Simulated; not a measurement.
**BFH5N: nudged elastic band for an internal rotation, by script**

The task is a nudged elastic band for an internal rotation, for BFH5N.

Computed with the Python package of the program. Level of theory: PBE0/6-31G*.

**1. Starting point**

Bond lengths: N1–B2 1.534 Å, B2–F3 1.455 Å, N1–H4 1.045 Å, N1–H5 1.045 Å, N1–H6 1.045 Å, B2–H7 1.192 Å, B2–H8 1.192 Å. Angles: N1–B2–F3 109.7°, N1–B2–H7 109.7°, N1–B2–H8 109.7°, F3–B2–H7 109.3°, F3–B2–H8 109.3°, H7–B2–H8 109.1°, B2–N1–H4 109.4°, B2–N1–H5 109.5°, B2–N1–H6 109.5°, H4–N1–H5 109.4°, H4–N1–H6 109.4°, H5–N1–H6 109.5°.

No structure file is read: the coordinates are typed or built in the script.

**2. Script**

File neb_bfh5n.py:

```python
# -*- coding: utf-8 -*-
"""Barrier to internal rotation of BFH5N by a nudged elastic band."""

import warnings

import dft as az
import numpy as np

warnings.simplefilter("ignore", az.DeckWarning)

system = (
    az.Crystal.molecule()
    .atom("N", [0.7898, 0.0854, 0.0836])
    .atom("B", [-0.7225, -0.1309, -0.0517])
    .atom("F", [-1.3296, 1.0279, -0.6892])
    .atom("H", [1.2203, -0.7493, 0.5417])
    .atom("H", [1.21, 0.217, -0.864])
    .atom("H", [0.9706, 0.9335, 0.6666])
    .atom("H", [-1.2056, -0.2841, 1.0276])
    .atom("H", [-0.933, -1.0996, -0.7144])
)

setup = system.calculation().basis(gaussian="6-31G*").functional("PBE0").scf(lower_state_search="off")
symbols = [site.symbol for site in system.cartesian_sites]
start = np.array([site.position_ang for site in system.cartesian_sites], dtype=float)
report = setup.relax(force_tolerance=0.005).run().report
end = np.array(report["positions_ang"])

# the end point is the same minimum with the three like atoms permuted
first, second, third = [3, 4, 5]
turned = end.copy()
turned[[first, second, third]] = end[[second, third, first]]
listed = lambda xyz: [{"symbol": s, "position_ang": p.tolist()} for s, p in zip(symbols, xyz)]
deck = setup.input().to_dict()
deck["crystal"]["atoms"] = listed(end)
deck["neb"] = {"final_atoms": listed(turned), "images": 3, "initial_path": "idpp", "f_tol": 0.03, "max_iterations": 40}
rounds = []
band = az.Session.from_dict(deck).plan().execute(on_event=lambda e: rounds.append(e["data"]) if e["event"] == "neb_iteration" else None)
for each in rounds:
    print(f"round {each['iteration']:2d}  largest band force {each['band_force_max_ev_ang']:.4f} eV/A")
images = rounds[-1]["images"]
for image in images:
    print(f"s = {image['path_coordinate_ang']:6.3f} A   {(image['lagrangian_ev'] - images[0]['lagrangian_ev']):8.3f} eV")
```

**3. The calls as engine input**

The engine receives this input (first run):

```yaml
crystal:
  periodic: [false, false, false]
  atoms:
    - { symbol: "N", position_ang: [0.7898, 0.0854, 0.0836] }
    - { symbol: B, position_ang: [-0.7225, -0.1309, -0.0517] }
    - { symbol: F, position_ang: [-1.3296, 1.0279, -0.6892] }
    - { symbol: H, position_ang: [1.2203, -0.7493, 0.5417] }
    - { symbol: H, position_ang: [1.21, 0.217, -0.864] }
    - { symbol: H, position_ang: [0.9706, 0.9335, 0.6666] }
    - { symbol: H, position_ang: [-1.2056, -0.2841, 1.0276] }
    - { symbol: H, position_ang: [-0.933, -1.0996, -0.7144] }
basis:
  gaussian:
    orbitals: "6-31G*"
hamiltonian:
  xc: pbe0
scf:
  lower_state_search: "off"
relax:
  f_tol: 0.005
```

**4. Running it**

Command:

```
python neb_bfh5n.py
```

The program printed:

```text
round  1  largest band force 0.6960 eV/A
round  2  largest band force 0.5953 eV/A
round  3  largest band force 0.1883 eV/A
round  4  largest band force 0.0137 eV/A
s =  0.000 A      0.000 eV
s =  0.686 A      0.035 eV
s =  1.372 A      0.069 eV
s =  2.057 A      0.035 eV
s =  2.743 A     -0.000 eV
```

Run time: 57 s. Hardware: 1 thread of Arm Neoverse V1, shared host; peak memory 0.19 GiB.

**5. Inputs of later runs**

The engine's inputs for the other runs:

Run 2, against run 1:

```diff
@@ -4,8 +4,8 @@
-    - { symbol: "N", position_ang: [0.7898, 0.0854, 0.0836] }
-    - { symbol: B, position_ang: [-0.7225, -0.1309, -0.0517] }
-    - { symbol: F, position_ang: [-1.3296, 1.0279, -0.6892] }
-    - { symbol: H, position_ang: [1.2203, -0.7493, 0.5417] }
-    - { symbol: H, position_ang: [1.21, 0.217, -0.864] }
-    - { symbol: H, position_ang: [0.9706, 0.9335, 0.6666] }
-    - { symbol: H, position_ang: [-1.2056, -0.2841, 1.0276] }
-    - { symbol: H, position_ang: [-0.933, -1.0996, -0.7144] }
+    - { symbol: "N", position_ang: [0.8008628212945216, 0.08786421365505362, 0.08418169558901473] }
+    - { symbol: B, position_ang: [-0.8498855461147473, -0.14207416248498753, -0.06643531209142714] }
+    - { symbol: F, position_ang: [-1.2667122453253474, 1.033969003602679, -0.6821925702184504] }
+    - { symbol: H, position_ang: [1.2535220736077608, -0.7088468656141448, 0.5279663113373267] }
+    - { symbol: H, position_ang: [1.2208040492810368, 0.22922467820086967, -0.8334535345428116] }
+    - { symbol: H, position_ang: [0.9900454577053306, 0.9197100238270537, 0.6415238851587024] }
+    - { symbol: H, position_ang: [-1.21864240898428, -0.2781227740254505, 1.0868000153621518] }
+    - { symbol: H, position_ang: [-0.9299942014642754, -1.1418241171610732, -0.7581904905945066] }
@@ -19,2 +19,14 @@
-relax:
-  f_tol: 0.005
+neb:
+  final_atoms:
+    - { symbol: "N", position_ang: [0.8008628212945216, 0.08786421365505362, 0.08418169558901473] }
+    - { symbol: B, position_ang: [-0.8498855461147473, -0.14207416248498753, -0.06643531209142714] }
+    - { symbol: F, position_ang: [-1.2667122453253474, 1.033969003602679, -0.6821925702184504] }
+    - { symbol: H, position_ang: [1.2208040492810368, 0.22922467820086967, -0.8334535345428116] }
+    - { symbol: H, position_ang: [0.9900454577053306, 0.9197100238270537, 0.6415238851587024] }
+    - { symbol: H, position_ang: [1.2535220736077608, -0.7088468656141448, 0.5279663113373267] }
+    - { symbol: H, position_ang: [-1.21864240898428, -0.2781227740254505, 1.0868000153621518] }
+    - { symbol: H, position_ang: [-0.9299942014642754, -1.1418241171610732, -0.7581904905945066] }
+  images: 3
+  initial_path: idpp
+  f_tol: 0.03
+  max_iterations: 40
```

Lines on the test bed's own set-up are left out of the output.

A comment line of the script is reworded here; the code is as run.

**6. The runs side by side**

One row for each of the 2 runs:

```csv
run,kind of run,energy from run 1 (eV),SCF cycles in all,CPU time (s)
1,relaxation,0.0000,63,12
2,band (NEB),0.0692,323,45
```

**7. How the relaxation of run 1 went**

Relaxation path:

```csv
step,energy from step 1 (eV),largest force component (eV/Å)
1,0.0000,3.4098
2,-0.2548,1.4735
3,-0.3256,0.5439
4,-0.3411,0.1001
5,-0.3416,0.0255
6,-0.3417,0.0087
7,-0.3417,0.0062
8,-0.3417,0.0089
9,-0.3417,0.0009
```

Step 1 is the start. Step 8 was tried and not accepted.

Before: Bond lengths: N1–B2 1.534 Å, B2–F3 1.455 Å, N1–H4 1.045 Å, N1–H5 1.045 Å, N1–H6 1.045 Å, B2–H7 1.192 Å, B2–H8 1.192 Å. Angles: N1–B2–F3 109.7°, N1–B2–H7 109.7°, N1–B2–H8 109.7°, F3–B2–H7 109.3°, F3–B2–H8 109.3°, H7–B2–H8 109.1°, B2–N1–H4 109.4°, B2–N1–H5 109.5°, B2–N1–H6 109.5°, H4–N1–H5 109.4°, H4–N1–H6 109.4°, H5–N1–H6 109.5°.

After: Bond lengths: N1–B2 1.673 Å, B2–F3 1.391 Å, N1–H4 1.018 Å, N1–H5 1.019 Å, N1–H6 1.019 Å, B2–H7 1.218 Å, B2–H8 1.218 Å. Angles: N1–B2–F3 102.7°, N1–B2–H7 103.2°, N1–B2–H8 103.2°, F3–B2–H7 115.0°, F3–B2–H8 115.0°, H7–B2–H8 115.2°, B2–N1–H4 111.7°, B2–N1–H5 110.2°, B2–N1–H6 110.2°, H4–N1–H5 108.5°, H4–N1–H6 108.5°, H5–N1–H6 107.6°.

**8. The band**

```csv
image,path of all atoms (Å),energy from image 0 (eV),atom 5: x y z (Å)
0,0.000,0.0000,1.221 0.229 -0.833
1,0.686,0.0351,1.139 0.508 -0.766
2,1.372,0.0692,1.075 0.757 -0.616
3,2.057,0.0351,1.036 0.955 -0.396
4,2.743,0.0000,1.009 1.104 0.007
```

**9. Results**

| quantity | value |
| --- | --- |
| runs compared | 2 |
| moves of the relaxation of run 1 | 7 |
| energy gained in run 1 | 0.342 eV |
| last largest force component of run 1 | 0.0009 eV/Å |
| barrier forwards | 0.069 eV |
| barrier backwards | 0.069 eV |
| end to end | 0.000 eV |
| band iterations | 4 |

Run 1: After 7 moves the largest shift is 0.129 Å, of atom 2 (B). The highest image, number 2, lies 0.069 eV above the start, about 2.7 times kT at 300 K. The energies are electronic: no zero-point or thermal terms, and the basis set is short of its limit.
